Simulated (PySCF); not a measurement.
Isomers of C7H7F. The calculation used PBE0-D3(BJ)/def2-SVP geometry optimisation, gas phase in PySCF. One conformer each; no zero-point energy, no entropy. No frequencies were run at this level. Point groups hold within 0.08 Å.

Question: Rank from lowest to highest electronic energy at this level (kJ/mol).
A. `FC1=C[C@@H]2C=C[C@H]1C2`
B. `Cc1ccccc1F`
C. `Cc1cccc(F)c1`
D. `[F:1][CH2:2][c:3]1[cH:4][cH:5][cH:6][cH:7][cH:8]1` with F1–C2–C3–C4 180°

Answer: B (0.0), C (3.0), D (27.0), A (211.9).

As drawn, the lowest has an aromatic ring, which the highest lacks; the highest has a C=C bond outside aromatic rings, which the lowest lacks. Neighbours about 10 kJ/mol apart or less (Cc1ccccc1F and Cc1cccc(F)c1) can change places with a better method, another conformer or zero-point energy.

```
                 SMILES      E (Eh)  E rel (kJ/mol)  dipole (D)  point group     A, B, C (MHz)
             Cc1ccccc1F  -370.12846             0.0        1.07      near Cs  3264, 2182, 1318
           Cc1cccc(F)c1  -370.12731             3.0        1.65            –  3663, 1764, 1200
             FCc1ccccc1  -370.11818            27.0        1.50           Cs  4951, 1463, 1138
FC1=C[C@@H]2C=C[C@H]1C2  -370.04775           211.9        1.31           C1  3903, 2058, 1880
```

Q: As an exercise, what shares would exp(−E/RT) give at 298.15 K from these electronic energies alone (no entropy, no degeneracies)?

A: RT = 2.479 kJ/mol: Cc1ccccc1F 77.3 %, Cc1cccc(F)c1 22.7 %, FCc1ccccc1 under 0.1 %, FC1=C[C@@H]2C=C[C@H]1C2 under 0.1 %.

Run times: 4 timed runs behind this (PBE0-D3(BJ)/def2-SVP geometry optimisation; inputs of 15 atoms) took 32 to 51 s of wall time each, on one thread of Arm Neoverse V2 (where recorded). Some hosts were shared with other jobs.
